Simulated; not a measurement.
Molecule: P$_{2}$ (charge 0, triplet). This is a π→π* excited state; the ground state of P$_{2}$ is a closed-shell singlet. All values below are for the triplet. 
Coordinates optimised at B3LYP-D3(BJ)/def2-TZVP:
```xyz
2

P      0.0000     0.0000    -1.0351
P      0.0000     0.0000     1.0351
```
Charge 0, spin multiplicity 3.

**Question.** Give the harmonic wavenumbers at B3LYP-D3(BJ)/def2-TZVP (finite differences of forces, unscaled).

**Answer.** 597 cm⁻¹. Zero-point energy 0.9 kcal/mol.

**Question.** From these and the geometry, give the ideal-gas thermochemistry at 298.15 K and 1 atm (rigid rotor, harmonic oscillator).

**Answer.** Point group D∞h, rotational symmetry number 2. Rotational constants 7.615, 7.615 GHz. S(trans) 38.29, S(rot) 13.93, S(vib) 0.45, S(elec, spin only) 2.18, S 54.9 cal/(mol K). H(298) - H(0) 2.18 kcal/mol; G - E(el) -13.3 kcal/mol.
